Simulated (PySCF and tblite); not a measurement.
The numbers below are computed, except where a source is named.
4 constitutional isomers of C₄H₁₁N:

```
isomer                                 SMILES
     A  [CH3:1][C:2]([CH3:3])([CH3:4])[NH2:5]
     B    [CH3:1][NH:2][CH:3]([CH3:4])[CH3:5]
     C   [CH3:1][CH:2]([CH3:3])[CH2:4][NH2:5]
     D    [CH3:1][CH2:2][N:3]([CH3:4])[CH3:5]
```

Each isomer is a Boltzmann average at 298.15 K over at most 6 conformers: GFN2-xTB geometries, energies PBE0/def2-TZVP (IEF-PCM, chloroform) (D3(BJ) added where defined), GFN2-xTB thermal terms. Programs: PySCF with density fitting and tblite.

Task: Rank the isomers by free energy at 298.15 K.

Result: 
```json
{"isomer": "A", "ΔG (kcal/mol)": "0.0", "ΔE, lowest conformer": "0.0", "conformers": "1", "largest weight %": "100", "rms dipole (D)": "1.48"}
{"isomer": "C", "ΔG (kcal/mol)": "2.9", "ΔE, lowest conformer": "3.4", "conformers": "5", "largest weight %": "46", "rms dipole (D)": "1.58"}
{"isomer": "B", "ΔG (kcal/mol)": "8.5", "ΔE, lowest conformer": "9.4", "conformers": "3", "largest weight %": "74", "rms dipole (D)": "1.20"}
{"isomer": "D", "ΔG (kcal/mol)": "15.5", "ΔE, lowest conformer": "16.4", "conformers": "2", "largest weight %": "93", "rms dipole (D)": "0.69"}
```

The search found a single conformer for at least one isomer; other rotamers may be missing.

The run behind this (16 atoms in its input) took 5.8 min (wall time) on one thread of Arm Neoverse V2, with a peak memory of 0.88 GiB. The host was shared, so the time is rough.
